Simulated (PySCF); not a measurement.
Compound: C3HFN2.
Atom-mapped SMILES: `[N:1]#[C:2][CH:3]([F:4])[C:5]#[N:6]` (hydrogens: H7 on C3)

The closed-shell ground state was solved at several levels (PySCF, density fitting, gas phase, non-relativistic). Geometry: PBE0-D3(BJ)/def2-SVP; no solvent, vibrations or thermal averaging.

```csv
level,basis functions,total energy (Eh),HOMO (eV),LUMO (eV),gap (eV),dipole (D)
B3LYP/pcJ-1,172,-324.1992,-10.47,-2.13,8.34,2.71
PBE0/pcSseg-1,107,-323.8031,-10.74,-1.90,8.84,2.72
PBE0/def2-SVPD,131,-323.6046,-10.78,-2.03,8.75,2.72
```

Task: What might PBE0/pcSseg-2 (230 basis functions) give for the same quantities?

Result: Total energy -323.9588 Eh, HOMO -10.72 eV, LUMO -2.01 eV, gap 8.71 eV, dipole 2.75 D.

Task: Over all these levels, which gives the widest orbital gap and which the narrowest?

Result: PBE0/pcSseg-1 (global hybrid, 25 % exact exchange) has the widest, 8.84 eV, and B3LYP/pcJ-1 (global hybrid, 20 % exact exchange) the narrowest, 8.34 eV. Functional and basis both differ between the two, so the spread mixes both effects.

Task: How much does the basis alone move the frontier levels among the 3 PBE0 rows (the withheld one included)?

Result: The HOMO by 0.06 eV and the LUMO by 0.13 eV. By rising basis size (HOMO, LUMO in eV): pcSseg-1 -10.74, -1.90; def2-SVPD -10.78, -2.03; pcSseg-2 -10.72, -2.01.

Task: How far do the dipole and the HOMO energy spread over the levels?

Result: The dipole runs from 2.71 to 2.75 D (mean 2.73 D) and the HOMO from -10.78 to -10.47 eV.

Wall time of the runs with 7 atoms in the input: PBE0/pcSseg-1 NMR shielding, 9.3 s; PBE0/pcSseg-2 NMR shielding, 26 s; B3LYP/pcJ-1 indirect spin-spin coupling, 27 s; TDDFT PBE0/def2-SVPD, 59 s. They ran on one thread (processor not recorded). This isn't a like-for-like benchmark.
